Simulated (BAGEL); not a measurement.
**One shape, several levels: doublet C2H3Cl2N+**

Aim: a comparison of 4 runs (UHF/STO-3G, UHF/3-21G, ROHF/6-31G*, UHF/6-31G*) of doublet C2H3Cl2N+. 

The results are computed with BAGEL 1.2.2.

2 further runs of the same task are left out: 2 that didn't finish.

### 1 Starting point

The species is C2H3Cl2N+ (8 atoms), meant as a doublet with charge +1. As SMILES of the parent species, `[H]/N=C/C(Cl)Cl`. The shape is that of a GFN2-xTB optimisation. This is one conformer, not always the lowest. That shape belongs to the parent species and isn't relaxed for this state.

Bond lengths: N1–C2 1.251 Å, C2–C3 1.493 Å, C3–Cl4 1.778 Å, C3–Cl5 1.779 Å, N1–H6 1.017 Å, C2–H7 1.095 Å, C3–H8 1.091 Å. Angles: N1–C2–C3 118.5°, C2–C3–Cl4 109.0°, C2–C3–Cl5 108.9°, Cl4–C3–Cl5 110.0°, N1–C2–H7 127.0°, C3–C2–H7 114.5°, C2–N1–H6 116.1°, C2–C3–H8 111.7°, Cl4–C3–H8 108.6°, Cl5–C3–H8 108.6°.

### 2 A single-point energy at UHF/STO-3G (density fitting with qzvpp-jkfit) (run 1)

Input file job.json:

```json
{ "bagel" : [

{
  "title" : "molecule",
  "basis" : "sto-3g",
  "df_basis" : "qzvpp-jkfit",
  "angstrom" : true,
  "geometry" : [
    { "atom" : "N", "xyz" : [    1.087350,   -0.527670,    1.033750 ] },
    { "atom" : "C", "xyz" : [    0.215170,    0.214410,    0.531000 ] },
    { "atom" : "C", "xyz" : [   -0.399460,   -0.188000,   -0.769240 ] },
    { "atom" : "Cl", "xyz" : [   -2.152090,   -0.387770,   -0.544200 ] },
    { "atom" : "Cl", "xyz" : [   -0.082420,    1.080910,   -1.974590 ] },
    { "atom" : "H", "xyz" : [    1.482960,   -0.218650,    1.917920 ] },
    { "atom" : "H", "xyz" : [   -0.165750,    1.155480,    0.941860 ] },
    { "atom" : "H", "xyz" : [    0.014250,   -1.128710,   -1.136500 ] }
  ]
},
{ "title" : "uhf", "charge" : 1, "nopen" : 1 },
{ "title" : "print", "file" : "orbitals.molden", "orbitals" : true }

]}
```

Started as:

```sh
BAGEL_NUM_THREADS=1 BAGEL job.json > job.out
```

Standard output:

```text
* using 1 threads per process

  ===============================================================
  ===============================================================

  *** Geometry ***

  { "atom" : "N", "xyz" : [      2.054794,     -0.997152,      1.953504 ] },
  { "atom" : "C", "xyz" : [      0.406612,      0.405176,      1.003445 ] },
  { "atom" : "C", "xyz" : [     -0.754870,     -0.355269,     -1.453653 ] },
  { "atom" : "Cl", "xyz" : [     -4.066861,     -0.732779,     -1.028389 ] },
  { "atom" : "Cl", "xyz" : [     -0.155751,      2.042624,     -3.731434 ] },
  { "atom" : "H", "xyz" : [      2.802388,     -0.413189,      3.624344 ] },
  { "atom" : "H", "xyz" : [     -0.313222,      2.183541,      1.779857 ] },
  { "atom" : "H", "xyz" : [      0.026929,     -2.132953,     -2.147674 ] },

  Number of auxiliary basis functions:      537

  Since a DF basis is specified, we compute 2- and 3-index integrals:
    o Being stored without compression. Storage requirement is 0.006 GB

  Number of basis functions:       36
  Number of electrons      :       56

    * METHOD: MOLECULE                             0.20

  *** Open-shell HF ***

  === Nuclear Repulsion ===
   265.1695482590

      * DIIS with orbital gradients will be used.

  === UHF iteration (sto-3g) ===
      0      -1038.80717956          0.04600930           0.06
      1      -1039.00285392          0.02890853           0.06
      2      -1039.05820883          0.01699687           0.06
      3      -1039.08841620          0.00401924           0.06
      4      -1039.09490209          0.00223141           0.06
      5      -1039.09877130          0.00068446           0.06
      6      -1039.09936512          0.00038088           0.06
      7      -1039.10001360          0.00021114           0.06
      8      -1039.10047036          0.00017071           0.06
      9      -1039.10105554          0.00013526           0.07
     10      -1039.10139788          0.00009447           0.07
     11      -1039.10158675          0.00004066           0.07
     12      -1039.10158470          0.00002377           0.07
     13      -1039.10158970          0.00000477           0.06
     14      -1039.10158979          0.00000253           0.06
     15      -1039.10158984          0.00000110           0.06
     16      -1039.10158986          0.00000042           0.07
     17      -1039.10158987          0.00000031           0.07
     18      -1039.10158988          0.00000024           0.06
     19      -1039.10158988          0.00000010           0.06
     20      -1039.10158988          0.00000002           0.06
     21      -1039.10158988          0.00000001           0.06
     22      -1039.10158988          0.00000001           0.06
    * SCF iteration converged.

    * S^2 (UHF) is 0.9142

    * Permanent dipole moment:
           (   -2.441534,     0.495958,    -3.019082) a.u.

    * METHOD: UHF                                  1.52

    * METHOD: PRINT                                0.00

  ===============================================================
```

Wall time 2 s (1 thread of Arm Neoverse V2, shared host).

### 3 The energy at UHF/3-21G (density fitting with qzvpp-jkfit) (run 2)

Input file hf.json:

```json
{ "bagel" : [

{
  "title" : "molecule",
  "basis" : "3-21g",
  "df_basis" : "qzvpp-jkfit",
  "angstrom" : true,
  "geometry" : [
    { "atom" : "N", "xyz" : [       1.087350,      -0.527670,       1.033750 ] },
    { "atom" : "C", "xyz" : [       0.215170,       0.214410,       0.531000 ] },
    { "atom" : "C", "xyz" : [      -0.399460,      -0.188000,      -0.769240 ] },
    { "atom" : "Cl", "xyz" : [      -2.152090,      -0.387770,      -0.544200 ] },
    { "atom" : "Cl", "xyz" : [      -0.082420,       1.080910,      -1.974590 ] },
    { "atom" : "H", "xyz" : [       1.482960,      -0.218650,       1.917920 ] },
    { "atom" : "H", "xyz" : [      -0.165750,       1.155480,       0.941860 ] },
    { "atom" : "H", "xyz" : [       0.014250,      -1.128710,      -1.136500 ] }
  ]
},

{
  "title" : "uhf",
  "charge" : 1,
  "nopen" : 1
},

{
  "title" : "print",
  "file" : "orbitals.molden",
  "orbitals" : true
}

]}
```

Started as:

```sh
BAGEL_NUM_THREADS=1 BAGEL hf.json > hf.out
```

Standard output:

```text
* using 1 threads per process

  ===============================================================
  ===============================================================

  *** Geometry ***

  { "atom" : "N", "xyz" : [      2.054794,     -0.997152,      1.953504 ] },
  { "atom" : "C", "xyz" : [      0.406612,      0.405176,      1.003445 ] },
  { "atom" : "C", "xyz" : [     -0.754870,     -0.355269,     -1.453653 ] },
  { "atom" : "Cl", "xyz" : [     -4.066861,     -0.732779,     -1.028389 ] },
  { "atom" : "Cl", "xyz" : [     -0.155751,      2.042624,     -3.731434 ] },
  { "atom" : "H", "xyz" : [      2.802388,     -0.413189,      3.624344 ] },
  { "atom" : "H", "xyz" : [     -0.313222,      2.183541,      1.779857 ] },
  { "atom" : "H", "xyz" : [      0.026929,     -2.132953,     -2.147674 ] },

  Number of auxiliary basis functions:      537

  Since a DF basis is specified, we compute 2- and 3-index integrals:
    o Being stored without compression. Storage requirement is 0.015 GB

  Number of basis functions:       59
  Number of electrons      :       56

    * METHOD: MOLECULE                             0.20

  *** Open-shell HF ***

  === Nuclear Repulsion ===
   265.1695482590

      * DIIS with orbital gradients will be used.

  === UHF iteration (3-21g) ===
      0      -1045.14823578          0.04252152           0.11
      1      -1045.25112879          0.03936605           0.11
      2      -1045.29436090          0.03146088           0.11
      3      -1045.36749816          0.00533647           0.11
      4      -1045.37676524          0.00381727           0.11
      5      -1045.38812227          0.00160998           0.12
      6      -1045.38986370          0.00072455           0.10
      7      -1045.39055792          0.00036723           0.10
      8      -1045.39085434          0.00022169           0.10
      9      -1045.39118510          0.00014129           0.10
[... 11 lines of this table left out ...]
     21      -1045.39170965          0.00000004           0.10
     22      -1045.39170965          0.00000002           0.10
     23      -1045.39170965          0.00000001           0.10
     24      -1045.39170965          0.00000001           0.10
    * SCF iteration converged.

    * S^2 (UHF) is 0.8700

    * Permanent dipole moment:
           (   -2.237790,     0.377268,    -2.845690) a.u.

    * METHOD: UHF                                  2.82

    * METHOD: PRINT                                0.01

  ===============================================================
```

Wall time 3.3 s (1 thread of Arm Neoverse V2, shared host); peak memory 0.097 GiB.

Run 3 isn't shown in full; the table further down has it.

### 4 A single-point energy at UHF/6-31G(d) (density fitting with qzvpp-jkfit, spherical functions) (run 4)

Input file input.json:

```json
{ "bagel": [

{
  "title": "molecule",
  "basis": "6-31gs.json",
  "df_basis": "qzvpp-jkfit",
  "angstrom": true,
  "geometry": [
    { "atom": "N", "xyz": [       1.087350,      -0.527670,       1.033750 ] },
    { "atom": "C", "xyz": [       0.215170,       0.214410,       0.531000 ] },
    { "atom": "C", "xyz": [      -0.399460,      -0.188000,      -0.769240 ] },
    { "atom": "Cl", "xyz": [      -2.152090,      -0.387770,      -0.544200 ] },
    { "atom": "Cl", "xyz": [      -0.082420,       1.080910,      -1.974590 ] },
    { "atom": "H", "xyz": [       1.482960,      -0.218650,       1.917920 ] },
    { "atom": "H", "xyz": [      -0.165750,       1.155480,       0.941860 ] },
    { "atom": "H", "xyz": [       0.014250,      -1.128710,      -1.136500 ] }
  ]
},

{
  "title": "uhf",
  "charge": 1,
  "nopen": 1
},

{
  "title": "print",
  "file": "orbitals.molden",
  "orbitals": true
}

]}
```

The basis set 6-31G* is read from a file made from the Basis Set Exchange's data (not shown).

Started as:

```sh
BAGEL_NUM_THREADS=1 BAGEL input.json > input.out
```

Standard output:

```text
* using 1 threads per process

  ===============================================================
  ===============================================================

  *** Geometry ***

  { "atom" : "N", "xyz" : [      2.054794,     -0.997152,      1.953504 ] },
  { "atom" : "C", "xyz" : [      0.406612,      0.405176,      1.003445 ] },
  { "atom" : "C", "xyz" : [     -0.754870,     -0.355269,     -1.453653 ] },
  { "atom" : "Cl", "xyz" : [     -4.066861,     -0.732779,     -1.028389 ] },
  { "atom" : "Cl", "xyz" : [     -0.155751,      2.042624,     -3.731434 ] },
  { "atom" : "H", "xyz" : [      2.802388,     -0.413189,      3.624344 ] },
  { "atom" : "H", "xyz" : [     -0.313222,      2.183541,      1.779857 ] },
  { "atom" : "H", "xyz" : [      0.026929,     -2.132953,     -2.147674 ] },

  Number of auxiliary basis functions:      537

  Since a DF basis is specified, we compute 2- and 3-index integrals:
    o Being stored without compression. Storage requirement is 0.030 GB

  Number of basis functions:       84
  Number of electrons      :       56

    * METHOD: MOLECULE                             0.27

  *** Open-shell HF ***

  === Nuclear Repulsion ===
   265.1695482590

      * DIIS with orbital gradients will be used.

  === UHF iteration (6-31gs.json) ===
      0      -1050.22281080          0.03796933           0.16
      1      -1050.29022271          0.03812545           0.16
      2      -1050.31502273          0.03440222           0.16
      3      -1050.46629657          0.00413395           0.19
      4      -1050.47942247          0.00349945           0.15
      5      -1050.49053788          0.00306729           0.17
      6      -1050.50568639          0.00192893           0.15
      7      -1050.50550858          0.00155485           0.15
      8      -1050.50745654          0.00030133           0.15
      9      -1050.50767384          0.00018814           0.16
[... 16 lines of this table left out ...]
     26      -1050.50820733          0.00000004           0.15
     27      -1050.50820733          0.00000003           0.15
     28      -1050.50820733          0.00000001           0.15
     29      -1050.50820733          0.00000001           0.15
    * SCF iteration converged.

    * S^2 (UHF) is 0.8369

    * Permanent dipole moment:
           (   -2.129678,     0.360119,    -2.707100) a.u.

    * METHOD: UHF                                  4.82

    * METHOD: PRINT                                0.01

  ===============================================================
```

Run time: 5.4 s. Hardware: 1 thread of Arm Neoverse V2, shared host; peak memory 0.13 GiB.

### 5 Overview of the runs

```
run                                                                level   energy (Eh)   ⟨S²⟩  wall time
  1                        UHF/STO-3G (density fitting with qzvpp-jkfit)  -1039.101590  0.914        2 s
  2                         UHF/3-21G (density fitting with qzvpp-jkfit)  -1045.391710  0.870      3.3 s
  3  ROHF/6-31G* (density fitting with qzvpp-jkfit, spherical functions)  -1050.501444  0.750      4.8 s
  4   UHF/6-31G* (density fitting with qzvpp-jkfit, spherical functions)  -1050.508207  0.837      5.4 s
```

### 6 What came out

| quantity | value |
| --- | --- |
| run 4: total energy | -1050.50821 Eh |
| run 4: ⟨S²⟩ | 0.837 |

**Reading.** In run 1 the basis is minimal, so the values are rough. Spin contamination of the reference: run 1 ⟨S²⟩ = 0.91, run 2 ⟨S²⟩ = 0.87. All runs together took 16 s, the longest 5.4 s.
